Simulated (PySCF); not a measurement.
**quartet N2H: levels of theory compared**

Aim: a comparison of 6 runs (U-r2SCAN/def2-TZVPPD, U-wB97M-V/def2-TZVPPD, UB3LYP/def2-TZVPPD, UCAM-B3LYP/def2-TZVPPD, UTPSS/def2-TZVPPD, USCS-MP2/def2-TZVPPD) of quartet N2H. The job is set up through a Python script.

The results are computed with PySCF 2.14.0.

2 further runs of the same task are left out: 1 that didn't finish, 1 set aside as unsound or not needed.

### 1 The structure to begin with

The species is N2H (3 atoms), meant as a quartet with charge 0. As SMILES of the parent species, `[N]=N`. The shape is that of a PBE0-D4/def2-TZVP optimisation. That shape belongs to the parent species and isn't relaxed for this state.

Bond lengths: N1–N2 1.165 Å, N2–H3 1.057 Å. Angles: N1–N2–H3 117.5°.

### 2 The energy at U-r2SCAN/def2-TZVPPD (run 1)

File job.py:

```python
from pyscf import gto, dft

mol = gto.M(
    atom='''
N      1.342707    -1.146535     0.616391
N     -0.507694    -0.411412    -0.321442
H     -0.835013     1.557947    -0.294948
''',
    basis='def2-tzvppd',
    spin=3,
    max_memory=1860,
    verbose=3,
    unit='bohr',
)

mf = dft.UKS(mol)
mf.xc = 'r2scan'
mf.grids.level = 5
mf.conv_tol = 1e-10
mf.kernel()
if not mf.converged:
    mf = mf.newton().run(mf.mo_coeff, mf.mo_occ)

energy = mf.e_tot
print('E = %.10f Eh' % energy)
```

Command:

```console
$ OMP_NUM_THREADS=1 python job.py
```

The log of the run:

```text
WARN: HOMO -0.0864355449013203 >= LUMO -0.398491222043638

WARN: HOMO -0.130655282961442 >= LUMO -0.301706514996035

WARN: HOMO -0.134173619532646 >= LUMO -0.301558549981365

WARN: HOMO -0.134965583648707 >= LUMO -0.294661850735096

WARN: HOMO -0.132645220107477 >= LUMO -0.290090049695365

WARN: HOMO -0.134499559673529 >= LUMO -0.2915926129807

WARN: HOMO -0.134122370565613 >= LUMO -0.291004424634103

WARN: HOMO -0.134218807552799 >= LUMO -0.291018177883622

WARN: HOMO -0.134231990788741 >= LUMO -0.290967567013539

WARN: HOMO -0.134239903612006 >= LUMO -0.290954760164162

WARN: HOMO -0.134240361944961 >= LUMO -0.290956476164979

WARN: HOMO -0.13424155107078 >= LUMO -0.290956576477356

WARN: HOMO -0.13424141382 >= LUMO -0.290956370715776

WARN: HOMO -0.13424156433048 >= LUMO -0.290956536315747

converged SCF energy = -109.801831168617  <S^2> = 3.7601075  2S+1 = 4.0050506
E = -109.8018311686 Eh
```

Run time: 34 s. Hardware: 1 thread of Arm Neoverse V2, shared host; peak memory 0.5 GiB.

### 3 A single-point energy at U-wB97M-V/def2-TZVPPD (run 2)

File input.xyz:

```xyz
3
HN2
N      0.710530    -0.606720     0.326180
N     -0.268660    -0.217710    -0.170100
H     -0.441870     0.824430    -0.156080
```

File job.py:

```python
from pyscf import gto, dft

molecule = gto.M(
    atom='input.xyz',
    max_memory=1860,
    basis='def2-tzvppd',
    charge=0,
    spin=3,
    verbose=3,
)

mf = dft.UKS(molecule, xc='wb97m-v')
mf.conv_tol = 1e-10
mf.grids.level = 5
mf.nlcgrids.level = 1
mf.kernel()
if not mf.converged:
    mf = mf.newton().run(mf.mo_coeff, mf.mo_occ)

energy = mf.e_tot
print(f'total energy: {energy:.8f} hartree')
```

Command:

```console
$ OMP_NUM_THREADS=1 python job.py
```

The log of the run:

```text
WARN: HOMO -0.0371513482445636 >= LUMO -0.407607689989732

converged SCF energy = -109.813540315141  <S^2> = 3.7573522  2S+1 = 4.0036744
total energy: -109.81354032 hartree
```

It took 50 s on 1 thread of Arm Neoverse V2, shared host; peak memory 0.5 GiB.

Runs 3 to 5 aren't shown in full; the table further down has their settings and results.

### 4 The energy at USCS-MP2/def2-TZVPPD (run 6)

File job.py:

```python
from pyscf import gto, mp

molecule = gto.M(
    atom='''
N      1.342707    -1.146535     0.616391
N     -0.507694    -0.411412    -0.321442
H     -0.835013     1.557947    -0.294948
''',
    verbose=3,
    unit='bohr',
    charge=0,
    spin=3,
    max_memory=1860,
    basis='def2-tzvppd',
)

calc0 = molecule.UHF()
calc0.conv_tol = 1e-10
calc0.kernel()
if not calc0.converged:
    calc0 = calc0.newton().run(calc0.mo_coeff, calc0.mo_occ)

pt = mp.MP2(calc0, frozen=2).run()
etot = calc0.e_tot + 1.2 * pt.e_corr_os + pt.e_corr_ss / 3
print('E(%s) = %.9f' % ('SCS-MP2', etot))
```

Command:

```console
$ OMP_NUM_THREADS=1 python job.py
```

The log of the run:

```text
WARN: HOMO 0.0155459777190501 >= LUMO -0.410190285257897

converged SCF energy = -109.287784027249  <S^2> = 3.7748427  2S+1 = 4.0124021
E(UMP2) = -109.593259306421  E_corr = -0.305475279171967
E(SCS-UMP2) = -109.585865422021  E_corr = -0.298081394771916
E(SCS-MP2) = -109.585865422
```

Wall time 3.3 s (1 thread of Arm Neoverse V2, shared host); peak memory 0.2 GiB.

### 5 Overview of the runs

```
run                   level  nlc grid  integration grid  energy (Eh)  dipole moment (D) of the reference  HOMO energy (eV)   ⟨S²⟩  wall time
  1    U-r2SCAN/def2-TZVPPD         –                 5  -109.801831                                1.07             -3.65  3.760       34 s
  2   U-wB97M-V/def2-TZVPPD         1                 5  -109.813540                                1.30             -7.20  3.757       50 s
  3      UB3LYP/def2-TZVPPD         –                 5  -109.856430                                1.21             -4.63  3.758       14 s
  4  UCAM-B3LYP/def2-TZVPPD         –                 5  -109.808174                                1.32             -6.39  3.758       20 s
  5       UTPSS/def2-TZVPPD         –                 5  -109.874967                                1.10             -3.38  3.757       33 s
  6    USCS-MP2/def2-TZVPPD         –                 –  -109.585865                                2.17             -9.30  3.775      3.3 s
```

### 6 Results

| quantity | value |
| --- | --- |
| run 6: total energy | -109.58587 Eh |
| run 6: dipole moment (Hartree–Fock density) | 2.17 D |
| run 6: HOMO energy (Hartree–Fock orbitals) (highest over α and β) | -9.30 eV |
| run 6: LUMO energy (Hartree–Fock orbitals) (lowest over α and β) | -1.19 eV |
| run 6: correlation energy (2 core orbitals frozen) | -298.1 mEh |
| run 6: ⟨S²⟩ of the reference determinant | 3.775 |

In words: Over runs 1, 2, 3, 4, 5 the dipole moment (its size) runs from 1.07 D (U-r2SCAN/def2-TZVPPD) to 1.32 D (UCAM-B3LYP/def2-TZVPPD). Totals of different functionals can't be ranked against each other. All runs together took 2.6 min, the longest 50 s.
